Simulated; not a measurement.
A nudged elastic band was laid between two geometries of C₂H₇FN₂ (12 atoms, charge 0, multiplicity 1).

Theory: RKS r2SCANh/6-31G.

```json
{"movable images": "5", "climbing image": "yes", "spring": "5.0 eV/Å²", "optimiser": "quadratic models (default)", "start path": "through a guess of the saddle point", "force threshold": "0.03 eV/Å", "iteration limit": "39", "end points": "relaxed"}
```

Initial state:

```xyz
12
Properties=species:S:1:pos:R:3
N -1.334 -0.550 0.333
C 0.062 -0.568 0.755
C 0.810 0.475 -0.055
N 0.627 0.292 -1.418
F 0.214 1.773 0.433
H -1.790 0.330 0.538
H -1.882 -1.355 0.598
H 0.484 -1.554 0.540
H 0.218 -0.350 1.822
H 1.861 0.568 0.221
H 1.109 0.897 -2.060
H -0.302 -0.014 -1.674
```

Final state:

```xyz
12
Properties=species:S:1:pos:R:3
N -1.333 -0.549 0.333
C 0.062 -0.568 0.756
C 0.810 0.475 -0.055
N 0.626 0.292 -1.417
F 0.215 1.773 0.433
H -1.881 -1.355 0.597
H -1.789 0.331 0.536
H 0.484 -1.554 0.541
H 0.217 -0.349 1.823
H 1.861 0.567 0.220
H 1.107 0.898 -2.060
H -0.303 -0.015 -1.673
```

**Question.** Which bonds break or form, and what moves?

**Answer.** No bond is made or broken. The height of N1 over the plane of its neighbours goes from -0.28 to 0.28 Å. The two ends are copies of one structure, up to a mirror image or an exchange of like atoms.

**Question.** What energy profile does the band end with?

**Answer.** The forces met the threshold. The highest image is number 2 of 0 to 6, 0.34 eV above the ends, which have the same energy within 2 meV. A vibrational analysis at the climbing image gives one clearly imaginary mode, 372i cm⁻¹: a first-order saddle point. Limits of this set-up: no polarisation functions.

| image | path coordinate (Å) | energy (eV) | height of N1 over the plane of its neighbours (Å) |
| --- | --- | --- | --- |
| 0 | 0.00 | 0.00 | -0.28 |
| 1 | 0.82 | 0.15 | -0.33 |
| 2 | 1.63 | 0.34 | -0.31 |
| 3 | 2.23 | 0.25 | -0.29 |
| 4 | 2.84 | 0.14 | -0.26 |
| 5 | 3.44 | 0.08 | 0.10 |
| 6 | 4.04 | 0.00 | 0.28 |

**Question.** What is the geometry of the highest image?

**Answer.** 
```xyz
12
Properties=species:S:1:pos:R:3
N -1.395 -0.678 0.522
C 0.060 -0.704 0.679
C 0.749 0.464 -0.013
N 0.653 0.392 -1.406
F 0.094 1.686 0.526
H -1.729 -0.039 -0.188
H -1.896 -0.530 1.385
H 0.485 -1.629 0.268
H 0.311 -0.671 1.742
H 1.789 0.578 0.298
H 1.130 1.084 -1.958
H -0.172 -0.007 -1.822
```

**Question.** What are the harmonic wavenumbers there?

**Answer.** 372i, 127, 246, 337, 413, 441, 570, 641, 681, 840, 891, 1034, 1099, 1159, 1220, 1306, 1351, 1385, 1450, 1467, 1560, 1724, 1758, 3048, 3120, 3132, 3584, 3637, 3699, 3768 cm⁻¹.

Run time: 6.1 min on 1 thread of Arm Neoverse V2, on a shared host, peak memory 0.15 GiB.
